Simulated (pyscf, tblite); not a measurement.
`[Cl][SiH][Cl]` [doublet] + `[H][H]` → `[Cl][SiH2][Cl]` + `[H]` [doublet]: energy along the mass-weighted descent from the GFN2-xTB with spin polarisation saddle (tblite), relative to the relaxed reactant side, a complex of the molecules.

(s (amu^1/2 bohr), E (kcal/mol)): (-1.83, 0.3); (-1.77, 0.3); (-1.72, 0.3); (-1.65, 0.3); (-1.57, 0.4); (-1.48, 0.4); (-1.38, 0.5); (-1.27, 0.6); (-1.17, 0.6); (-1.02, 0.7); (-0.918, 0.8); (-0.770, 1.0); (-0.630, 1.2); (-0.480, 1.5); (-0.120, 2.4); (0.480, -1.6); (1.08, -6.2); (1.68, -6.6); (1.94, -7.0); (2.06, -7.1); (2.15, -7.2)

Q: The GFN2-xTB with spin polarisation barrier from the reactant side is 10.8 kJ/mol. What does ωB97X-D3(BJ) (PySCF) give from its own reactant-side minimum, in def2-SVP and in def2-TZVP?

A: 63.9 kJ/mol in the double-zeta basis after reoptimising the saddle, and 71.4 kJ/mol in the triple-zeta single point, so the tight-binding barrier lies 60.6 kJ/mol under the latter. The imaginary mode goes from 1089i to 1048i cm⁻¹.
